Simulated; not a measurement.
# C3H2ClF (SMILES FC1=CC1Cl) at CAM-B3LYP/def2-SVP

Aim: the energy change on altering one bond length of C3H2ClF at CAM-B3LYP/def2-SVP, from 2 runs. 

The calculation is run with an electronic-structure code.

70 further runs of the same task are left out: 70 set aside as unsound or not needed. Runs told in other sessions of the task aren't counted.

### 1 The system as given

C3H2ClF: 7 atoms, total charge 0, spin state singlet. As SMILES, `FC1=CC1Cl`. The shape is that of a PBE0-D4/def2-TZVP optimisation.

Bond lengths: F1–C2 1.299 Å, C2–C3 1.288 Å, C2–C4 1.439 Å, C3–C4 1.503 Å, C4–Cl5 1.797 Å, C3–H6 1.075 Å, C4–H7 1.086 Å. Some angles: F1–C2–C3 149.0°, F1–C2–C4 144.3°, C3–C2–C4 66.6°, C2–C3–C4 61.5°, C2–C4–C3 51.9°, C2–C4–Cl5 120.4°, C3–C4–Cl5 119.9°, C2–C3–H6 154.3°, C4–C3–H6 144.1°, C2–C4–H7 124.6°.

### 2 A single-point energy at CAM-B3LYP/def2-SVP

The input, job.yaml:

```yaml
basis:
  gaussian: {orbitals: def2-SVP}
crystal:
  periodic: [false, false, false]
  atoms:
    - {symbol: F, position_ang: [0.416000, -2.094500, -0.334400]}
    - {symbol: C, position_ang: [0.254800, -0.851400, 0.006900]}
    - {symbol: C, position_ang: [0.154700, 0.033300, 0.937200]}
    - {symbol: C, position_ang: [0.000700, 0.474100, -0.491600]}
    - {symbol: Cl, position_ang: [-1.623600, 0.912000, -1.122900]}
    - {symbol: H, position_ang: [0.123900, 0.365700, 1.959300]}
    - {symbol: H, position_ang: [0.734800, 1.092800, -1.000200]}
hamiltonian: {xc: {name: CAM-B3LYP}}
accuracy: high
output: {orbitals: {seedname: orbitals}}
```

Run with:

```sh
$ dft run job.yaml --threads 1 --pin off --max-ram 2610MiB --events-out events.jsonl --progress --plain --runs-dir runs
```

The program printed:

```text
Warning: RAYON_NUM_THREADS=1 ignored (pool sized by the plan → 1); use --threads N
Functional definition: CAM-B3LYP
  name "CAM-B3LYP"
  parameter alpha = 0.19
  parameter beta = 0.46
  parameter omega = 0.33/bohr
  parameter ac = 0.81
  exchange = (1 - alpha - beta)*b88_x + beta*b88_x_sr(omega) + alpha*exact_x + beta*exact_x_lr(omega)
  correlation = (1 - ac)*vwn5_c + ac*lyp_c
1846 factors; integrals over basis functions are off by at most 3.8e-9 eV
346 factors; integrals over basis functions are off by at most 2.1e-9 eV
mean field evaluation 1: about -18367.2930 eV, gradient 3.0e1 eV
mean field evaluation 2: about -18367.8481 eV, gradient 2.6e1 eV
mean field evaluation 4: about -18369.3912 eV, gradient 1.5e0 eV
mean field evaluation 8: about -18369.5787 eV, gradient 2.0e-1 eV
mean field evaluation 16: about -18369.5788 eV, gradient 8.0e-5 eV
mean field -18369.57881509 eV, -675.0695701067 hartree, gradient 1.9e-8 eV, S^2 0.000000; 0 other end points of the search recorded, 0 dependent functions left out
reference -18369.57883057 eV, -675.0695706757 hartree; 23, 23 occupied and 61, 61 virtual orbitals, 1846 factors
Total energy: -18369.57883057 eV, -675.0695706757 hartree
```

Run time: 3.6 s. Hardware: 1 thread of Intel Xeon 6975P-C (Granite Rapids), shared host; peak memory 0.3 GiB.

### 3 The distorted shape

The input, in.yaml:

```yaml
crystal:
  periodic: [false, false, false]
  atoms:
    - {symbol: F, position_ang: [0.195757, -2.280121, -0.181811]}
    - {symbol: C, position_ang: [0.034557, -1.037021, 0.159489]}
    - {symbol: C, position_ang: [-0.065543, -0.152321, 1.089789]}
    - {symbol: C, position_ang: [-0.219543, 0.288479, -0.339011]}
    - {symbol: Cl, position_ang: [-1.843843, 0.726379, -0.970311]}
    - {symbol: H, position_ang: [-0.096343, 0.180079, 2.111889]}
    - {symbol: H, position_ang: [0.734800, 1.092800, -1.000200]}
basis:
  gaussian:
    orbitals: def2-SVP
hamiltonian:
  xc: {name: CAM-B3LYP}
accuracy: high
output: {orbitals: {seedname: orbitals}}
```

Run with:

```sh
$ dft run in.yaml --threads 1 --pin off --max-ram 2610MiB --events-out events.jsonl --progress --plain --runs-dir runs
```

The program printed:

```text
Warning: RAYON_NUM_THREADS=1 ignored (pool sized by the plan → 1); use --threads N
Functional definition: CAM-B3LYP
  name "CAM-B3LYP"
  parameter alpha = 0.19
  parameter beta = 0.46
  parameter omega = 0.33/bohr
  parameter ac = 0.81
  exchange = (1 - alpha - beta)*b88_x + beta*b88_x_sr(omega) + alpha*exact_x + beta*exact_x_lr(omega)
  correlation = (1 - ac)*vwn5_c + ac*lyp_c
1844 factors; integrals over basis functions are off by at most 3.7e-9 eV
352 factors; integrals over basis functions are off by at most 2.1e-9 eV
mean field evaluation 1: about -18366.3233 eV, gradient 3.0e1 eV
mean field evaluation 2: about -18366.8670 eV, gradient 2.6e1 eV
mean field evaluation 4: about -18368.4371 eV, gradient 1.5e0 eV
mean field evaluation 8: about -18368.6174 eV, gradient 2.0e-1 eV
mean field evaluation 16: about -18368.6175 eV, gradient 9.7e-5 eV
mean field -18368.61749901 eV, -675.0342423924 hartree, gradient 3.2e-8 eV, S^2 0.000000; 0 other end points of the search recorded, 0 dependent functions left out
reference -18368.61751536 eV, -675.0342429932 hartree; 23, 23 occupied and 61, 61 virtual orbitals, 1844 factors
Total energy: -18368.61751536 eV, -675.0342429932 hartree
```

Run time: 3.6 s. Hardware: 1 thread of Intel Xeon 6975P-C (Granite Rapids), shared host; peak memory 0.31 GiB.

### 4 Results

At CAM-B3LYP/def2-SVP:

| quantity | value |
| --- | --- |
| first shape: total energy | -675.06957 Eh |
| first shape: HOMO energy | -9.28 eV |
| first shape: LUMO energy | 1.34 eV |
| first shape: HOMO–LUMO gap | 10.62 eV |
| distorted shape: total energy | -675.03424 Eh |
| distorted shape: HOMO energy | -9.18 eV |
| distorted shape: LUMO energy | 1.24 eV |
| distorted shape: HOMO–LUMO gap | 10.43 eV |
| energy change with the C4–H7 bond stretched from 1.086 to 1.412 Å | 0.961 eV |

In words: With the C4–H7 bond stretched from 1.086 to 1.412 Å the energy rises by 0.96 eV (92.8 kJ/mol). The first shape isn't relaxed at this level, so the change isn't measured from a minimum.
